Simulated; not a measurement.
Input file:

```yaml
crystal:
  periodic: [false, false, false]
  atoms:
    - {symbol: C, position_ang: [0.000000, 0.000000, 0.000000]}
    - {symbol: F, position_ang: [0.000000, 0.000000, 1.206700]}
basis:
  gaussian: {orbitals: x2c-TZVPPall, point_charges: [{charge: 0.50, position_ang: [3.498, 0.792, 0.260]}]}
total_charge: 1
magnetization: {spin_polarized: false, initial_magnetization: 2}
correlation: {method: ccsd, electrons: outside_noble_gas}
```

```sh
$ dft run in.yaml --threads 1 --pin off --events-out ev --progress --plain --max-ram 2393MiB
```

Log:

```
410 factors; integrals over basis functions are off by at most 9.6e-4 eV
mean field evaluation 1: about -3717.0737 eV, gradient 5.4e1 eV
mean field evaluation 2: about -3717.0781 eV, gradient 5.4e1 eV
mean field evaluation 4: about -3722.4340 eV, gradient 6.0e0 eV
mean field evaluation 8: about -3722.5878 eV, gradient 3.6e-3 eV
mean field evaluation 16: about -3717.0731 eV, gradient 5.4e1 eV
mean field evaluation 32: about -3722.5848 eV, gradient 2.4e-1 eV
mean field evaluation 64: about -3722.5426 eV, gradient 2.5e-1 eV
mean field evaluation 96: about -3716.9020 eV, gradient 2.2e1 eV
mean field evaluation 128: about -3717.6110 eV, gradient 3.5e-3 eV
mean field evaluation 160: about -3717.5755 eV, gradient 9.4e-3 eV
mean field evaluation 192: about -3717.1027 eV, gradient 1.3e-2 eV
mean field evaluation 224: about -3717.6169 eV, gradient 4.4e-1 eV
mean field -3722.58781912 eV, -136.8025790922 hartree, gradient 2.2e-6 eV, S^2 2.000000; 5 other end points of the search recorded, 0 dependent functions left out
mean field evaluation 256: about -3722.5373 eV, gradient 4.8e0 eV
mean field evaluation 288: about -3722.3208 eV, gradient 3.7e0 eV
determinant -3722.58781912 eV, -136.8025790922 hartree, with singles and doubles -3731.26866693 eV, -137.1215943649 hartree
determinant -3722.52763362 eV, -136.8003673159 hartree, with singles and doubles -3731.20894218 eV, -137.1193995207 hartree
determinant -3722.58781912 eV, -136.8025790922 hartree, with singles and doubles -3731.29431089 eV, -137.1225367632 hartree
determinant -3722.52763362 eV, -136.8003673159 hartree, with singles and doubles -3731.23441906 eV, -137.1203357790 hartree
2 core orbitals not correlated: weight in the atoms' cores, before any rotation towards them, 1.000 or more for the frozen orbitals, at most 0.000 for the correlated occupied ones
reference -3722.58781912 eV, -136.8025790922 hartree; 6, 4 occupied and 54, 56 virtual orbitals, 410 factors
second order -8.44484535 eV of doubles, -0.05057937 eV of singles
cycle   1  -8.70649613 eV  change   -4.4e-6 eV  update   4.4e-6
Total energy: -3731.29431526 eV, -137.1225369236 hartree
Relativity: scalar
```

Ran on 1 thread of Arm Neoverse V1, shared host: 4.7 s wall, 0.19 GiB peak host memory.
